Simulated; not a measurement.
**Cost against result**

Saddle point of CH4N2S, closed shell (CH₄N₂S ([NH][C]([NH2])[SH]) → CH₄N₂S ([NH][C]([NH2])[SH]); bonds formed: H1–N5; bonds broken: H1–N2), PBE0-D4/def2-TZVP structure:

```json
{"atom": "H1", "x (Å)": "-0.2048", "y (Å)": "-1.3489", "z (Å)": "0.7552"}
{"atom": "N2", "x (Å)": "-0.0937", "y (Å)": "-1.0326", "z (Å)": "-0.5477"}
{"atom": "C3", "x (Å)": "-0.0310", "y (Å)": "0.1174", "z (Å)": "0.0989"}
{"atom": "S4", "x (Å)": "0.1247", "y (Å)": "1.7349", "z (Å)": "-0.5393"}
{"atom": "N5", "x (Å)": "-0.1345", "y (Å)": "-0.1665", "z (Å)": "1.3826"}
{"atom": "H6", "x (Å)": "-0.5043", "y (Å)": "-1.0873", "z (Å)": "-1.4704"}
{"atom": "H7", "x (Å)": "0.5378", "y (Å)": "1.3671", "z (Å)": "-1.7619"}
{"atom": "H8", "x (Å)": "0.3059", "y (Å)": "0.4160", "z (Å)": "2.0828"}
```

Barriers are electronic and count from the start structure reached by relaxing down the imaginary mode.

Program: an electronic-structure code. Basis: as named in each row. Cores are frozen in the correlated methods. B3LYP uses VWN-RPA correlation. Extrapolation: Hartree–Fock as exp(−7.88 √X), correlation as X^−2.97.

Times are rough, for one single point on 2 threads of a shared host (Arm Neoverse V2).

The estimate by CCSD(T) at an estimated basis limit (MP2 extrapolated from triple and quadruple zeta, plus CCSD(T) − MP2 in triple zeta) is 193.0 kJ/mol.

```
      method       basis  time (s)  barrier (kJ/mol)  method less estimate
          HF      STO-3G   under 1             274.7                  81.7
      PBE-D4      STO-3G   under 1             131.5                 -61.4
       SPW92    def2-SVP   under 1             140.2                 -52.8
    B3LYP-D4       6-31G   under 1             197.6                   4.7
      PBE-D4    def2-SVP   under 1             157.6                 -35.4
     PBE0-D4    def2-SVP         1             177.2                 -15.7
       SPW92  def2-TZVPP         1             149.6                 -43.4
      PBE-D4  def2-TZVPP         2             166.4                 -26.5
     BLYP-D4  def2-TZVPP         2             178.6                 -14.4
     CCSD(T)    def2-SVP         3             193.6                   0.6
    BHLYP-D4  def2-TZVPP         3             212.1                  19.1
     PBE0-D4  def2-TZVPP         3             183.7                  -9.2
    B3LYP-D4  def2-TZVPP         3             191.3                  -1.7
CAM-B3LYP-D4  def2-TZVPP         3             194.7                   1.7
     wB97M-V    def2-SVP         4             183.8                  -9.1
   r2SCAN-D4  def2-TZVPP         5             180.1                 -12.8
  r2SCAN0-D4  def2-TZVPP         6             191.8                  -1.1
      B2PLYP  def2-TZVPP         6             190.5                  -2.5
    PBE-QIDH  def2-TZVPP         6             191.2                  -1.8
  RPA on PBE  def2-TZVPP         6             190.2                  -2.7
     wB97X-V  def2-TZVPP         8             195.5                   2.5
      B97M-V  def2-TZVPP         8             192.9                  -0.1
     wB97M-V  def2-TZVPP         9             192.6                  -0.4
         MP2  def2-QZVPP        18             184.4                  -8.6
     CCSD(T)  def2-TZVPP        64             194.6                   1.7
```

All methods are single points on the PBE0-D4 structures.

The T1 diagnostic stays at or below 0.017.

Labels in which every atom is bracketed show which atoms are joined, not bond orders.
